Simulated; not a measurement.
# H4NOSi: rigid torsion scan from a Python script

The task is a rigid torsion scan, for H4NOSi.

Computed with an electronic-structure code, driven from Python. Level of theory: Hartree-Fock/def2-SVP.

## Step 1: The structure

Bond lengths: O1–N2 1.353 Å, N2–Si3 1.789 Å, N2–H4 1.044 Å, Si3–H5 1.471 Å, Si3–H6 1.471 Å, Si3–H7 1.470 Å. Angles: O1–N2–Si3 106.8°, O1–N2–H4 106.7°, Si3–N2–H4 106.7°, N2–Si3–H5 109.6°, N2–Si3–H6 109.5°, N2–Si3–H7 109.4°, H5–Si3–H6 109.5°, H5–Si3–H7 109.4°, H6–Si3–H7 109.4°.

The script holds or builds the structure itself.

## Step 2: Script

torsion_h4nosi.py reads:

```python
import logging
import sys

import dft as az
from ase import Atoms

logging.basicConfig(stream=sys.stdout, format="[%(levelname)s] %(message)s")
logger = logging.getLogger("calc")
logger.setLevel(logging.INFO)

atoms = Atoms(["O", "N", "Si", "H", "H", "H", "H"], positions=[
    [1.7378, -0.8121, -0.1687],
    [1.0395, 0.3314, -0.3592],
    [-0.677, -0.0516, -0.0312],
    [1.346, 0.9983, 0.3839],
    [-0.8115, -0.5858, 1.3325],
    [-1.1513, -1.0516, -0.9996],
    [-1.4836, 1.1714, -0.1577],
])

first = az.Crystal.molecule_from_ase(atoms).calculation()
first = first.basis(gaussian="def2-SVP")
first = first.functional("hf").spin("collinear", total=1)
first = first.relax(force_tolerance=0.02, max_steps=80)
atoms.positions = first.run(threads=1).report["positions_ang"]

start = atoms.get_dihedral(4, 2, 1, 0)
energies = {}
for turn in range(0, 360, 30):
    turned = atoms.copy()
    turned.set_dihedral(4, 2, 1, 0, start + turn, indices=[0, 1, 3])
    model = (
        az.Crystal.molecule_from_ase(turned).calculation()
        .basis(gaussian="def2-SVP")
        .functional("hf")
        .spin("collinear", total=1)
    )
    energies[round((start + turn) % 360)] = model.run(threads=1).report["free_energy_ev"]
floor = min(energies.values())
logger.info("dihedral H4-Si2-N1-O0 (deg)   E - E(min) (kJ/mol)")
for angle, e in sorted(energies.items()):
    logger.info(f"{angle:8d} {96.485332 * (e - floor):14.3f}  " + "#" * int(30 * (e - floor) / max(max(energies.values()) - floor, 1e-9)))
```

## Step 3: The run

Launch:

```sh
python torsion_h4nosi.py
```

Standard output:

```text
[INFO] dihedral H4-Si2-N1-O0 (deg)   E - E(min) (kJ/mol)
[INFO]        1          8.284  #############################
[INFO]       31          3.577  ############
[INFO]       61          0.000
[INFO]       91          3.683  #############
[INFO]      121          8.290  ##############################
[INFO]      151          6.667  ########################
[INFO]      181          3.301  ###########
[INFO]      211          4.381  ###############
[INFO]      241          6.160  ######################
[INFO]      271          4.275  ###############
[INFO]      301          3.295  ###########
[INFO]      331          6.764  ########################
```

Wall time 19 s (1 thread of Arm Neoverse V1, shared host); peak memory 0.2 GiB.

## Step 4: How the relaxation of run 0 went

Step by step:

| step | energy from step 1 (eV) | largest force component (eV/Å) |
| --- | --- | --- |
| 1 | 0.0000 | 2.6564 |
| 2 | -0.2469 | 1.6154 |
| 3 | -0.4186 | 1.6881 |
| 4 | -0.4315 | 1.4624 |
| 5 | -0.4655 | 1.3862 |
| 6 | -0.5071 | 0.2807 |
| 7 | -0.5093 | 0.0463 |
| 8 | -0.5094 | 0.0085 |

Step 1 is the start.

Before: Bond lengths: O1–N2 1.353 Å, N2–Si3 1.789 Å, N2–H4 1.044 Å, Si3–H5 1.471 Å, Si3–H6 1.471 Å, Si3–H7 1.470 Å. Angles: O1–N2–Si3 106.8°, O1–N2–H4 106.7°, Si3–N2–H4 106.7°, N2–Si3–H5 109.6°, N2–Si3–H6 109.5°, N2–Si3–H7 109.4°, H5–Si3–H6 109.5°, H5–Si3–H7 109.4°, H6–Si3–H7 109.4°.

After: Bond lengths: O1–N2 1.274 Å, N2–Si3 1.765 Å, N2–H4 1.007 Å, Si3–H5 1.476 Å, Si3–H6 1.476 Å, Si3–H7 1.479 Å. Angles: O1–N2–Si3 120.0°, O1–N2–H4 114.8°, Si3–N2–H4 125.1°, N2–Si3–H5 110.5°, N2–Si3–H6 110.4°, N2–Si3–H7 105.2°, H5–Si3–H6 109.4°, H5–Si3–H7 110.6°, H6–Si3–H7 110.7°.

Run 0 is this relaxation; the runs after it count from 1.

## Step 5: The engine's runs

One row for each of the 12 runs:

```tsv
run	turn (°)	energy from run 1 (eV)	<S²>	SCF cycles	CPU time (s)
1	0	0.0000	0.76	13	0.66
2	30	0.0382	0.76	13	0.68
3	60	0.0859	0.76	13	0.68
4	90	0.0691	0.76	13	0.67
5	120	0.0342	0.76	13	0.66
6	150	0.0454	0.76	13	0.66
7	180	0.0638	0.76	13	0.64
8	210	0.0443	0.76	13	0.67
9	240	0.0342	0.76	13	0.6
10	270	0.0701	0.76	13	0.67
11	300	0.0859	0.76	13	0.65
12	330	0.0371	0.76	13	0.69
```

## Step 6: Outcome

| quantity | value |
| --- | --- |
| runs compared | 12 |
| range of energy | 0.086 eV |
| lowest point, turn (°) | 0 |

In words: The lowest point lies at a turn of 0°, the highest 0.086 eV (8.3 kJ/mol) above it at 60°. The grid can miss the true lowest and highest points, and the rest of the molecule is held rigid. Run 0: The relaxation took 7 moves; the largest shift is 0.545 Å, of atom 4 (H). The scan is rigid and the energies are electronic, in a modest basis. With rigid groups the curve can differ much from the relaxed path, the start wasn't checked as a minimum of this torsion, and equivalent turns needn't return to the same energy. The species is open-shell (spin multiplicity 2).
